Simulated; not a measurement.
# What a trial cell of ScPd relaxes into

Method: DFT PBE, scalar-relativistic, plane waves, PAW. Cutoff 420 eV, Γ-centred k mesh, Gaussian smearing, no spin polarisation in the final step.

ScPd was placed on the FeSi (B20) structure type (P2_13, No. 198), with Sc in place of Fe, Pd in place of Si, at a guessed volume.

```yaml
crystal:
  lattice:
    - [5.14360, 0.00000, 0.00000]
    - [0.00000, 5.14360, 0.00000]
    - [0.00000, 0.00000, 5.14360]
  atoms:
    - { symbol: Sc, position: [0.13400, 0.13400, 0.13400] }
    - { symbol: Sc, position: [0.36600, 0.86600, 0.63400] }
    - { symbol: Sc, position: [0.63400, 0.36600, 0.86600] }
    - { symbol: Sc, position: [0.86600, 0.63400, 0.36600] }
    - { symbol: Pd, position: [0.84450, 0.84450, 0.84450] }
    - { symbol: Pd, position: [0.65550, 0.15550, 0.34450] }
    - { symbol: Pd, position: [0.34450, 0.65550, 0.15550] }
    - { symbol: Pd, position: [0.15550, 0.34450, 0.65550] }
```

Cell and atoms relax at zero pressure; the relaxation can't lower the symmetry of the start. After a coarse first stage the cell is made exact in the group found at 0.06 Å.

Formation energies are uncorrected and refer to the elements' standard structures at the same level.

Q: Which crystal results?

A: It keeps P2_13 (No. 198). The result has the FeSi (B20) structure. Conventional cell: a = 5.316 Å. Sc has 6 Pd at 2.80–2.81 Å, 1 Pd at 3.05 Å and 6 Sc at 3.31 Å; around Pd lie 6 Sc at 2.80–2.81 Å, 1 Sc at 3.05 Å and 6 Pd at 3.31 Å.

```xyz
8
Lattice="5.3162 0.0000 0.0000 0.0000 5.3162 0.0000 0.0000 0.0000 5.3162" Properties=species:S:1:pos:R:3 pbc="T T T"
Sc    0.8788    0.8788    0.8788
Sc    1.7793    4.4374    3.5369
Sc    3.5369    1.7793    4.4374
Sc    4.4374    3.5369    1.7793
Pd    4.4360    4.4360    4.4360
Pd    3.5383    0.8802    1.7779
Pd    1.7779    3.5383    0.8802
Pd    0.8802    1.7779    3.5383
```

Q: What are its volume, energy, density and gap?

A: The volume per atom is 18.78 Å³, the density is 6.69 g/cm³ and the energy over the elements is -0.78 eV/atom. The gap on the 8×8×8 mesh is 0 eV (a metal).

The final run used a 8×8×8 mesh on its 8-atom cell and 0.10 eV smearing. The k mesh leaves about 4 meV/atom of noise in metals. A structure relaxed within its symmetry needn't be a true minimum.

Cost: 3 runs of about 1.9 core-minutes in all, on Intel Xeon 6975P-C (Granite Rapids) (shared hosts).